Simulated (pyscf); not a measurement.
A first-order saddle from PySCF, ωB97X-D3(BJ)/def2-SVP:

```
Si
N 1 1.7614
H 2 1.0165 1 117.36
H 2 1.0165 3 109.25 1 -136.80
Si 1 2.3349 2 106.99 3 169.08
H 5 1.4934 1 113.56 2 -62.04
H 5 1.4965 6 108.21 1 -124.34
H 5 1.5019 6 107.63 7 -115.11
Si 1 2.3349 2 106.95 3 57.61
H 9 1.4934 1 113.56 2 62.59
H 9 1.4965 10 108.21 1 124.31
H 9 1.5019 10 107.61 11 115.11
Si 1 2.3823 2 118.81 3 -66.65
H 13 1.4908 1 102.46 2 61.46
H 13 1.4908 14 118.04 1 111.58
N 13 1.9075 14 116.78 15 147.29
H 16 1.0235 13 116.40 14 171.71
H 16 1.0235 17 109.16 8 73.19
H 16 1.2032 17 117.93 18 138.32
H 19 1.1661 16 136.65 17 112.61
```
Charge 0, spin multiplicity 1.

Surface: singlet, charge 0. Lowest wavenumbers (cm⁻¹): 1474i, 58, 77, 81, 93.

Q: Name the species on either side of this saddle.

A: `[NH2][Si]([SiH3])([SiH3])[SiH3]` + `[NH3]` <-> `[NH2][SiH2][Si]([NH2])([SiH3])[SiH3]` + `[H][H]`, a four-centre exchange read from left to right: H–Si, H–N broken and N–Si, H–H formed. At ωB97M-D3(BJ)/def2-TZVP it lies +43.2 kcal/mol from the left side and +47.5 kcal/mol from the right (each side as separated species at their lowest minima found). On the reactant side the descent ends in a complex (not fully relaxed), 7.1 kcal/mol under the separated species and 50.7 kcal/mol under the saddle at ωB97X-D3(BJ)/def2-TZVP. At the saddle there is also a short H–Si contact that neither side keeps. H₂N–Si(SiH₃)(SiH₃)–SiH₃ lies 12.7 kcal/mol over its isomer H₃Si–NH–SiH(SiH₃)–SiH₃ (electronic energy, ωB97M-D3(BJ)/def2-TZVP). This is the saddle that the search found; another between the same sides may lie lower.
